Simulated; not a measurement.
Results of r²SCAN (plane waves, PAW) for antifluorite Mg2Sn.

Run with plane-wave cutoff 600 eV, 20×20×20 k mesh, finite displacements, scalar-relativistic PAW data made under PBE.

Computed at the level's own relaxed cell.

Harmonic phonon frequencies (cm⁻¹; i marks an imaginary mode; at Γ without the LO shift):

```csv
q point,frequencies
Γ,0 0 0 193 193 193 225 225 225
X,78 78 129 157 157 158 229 229 297
L,56 56 121 200 200 200 208 208 262
```

No imaginary mode appears at these points.
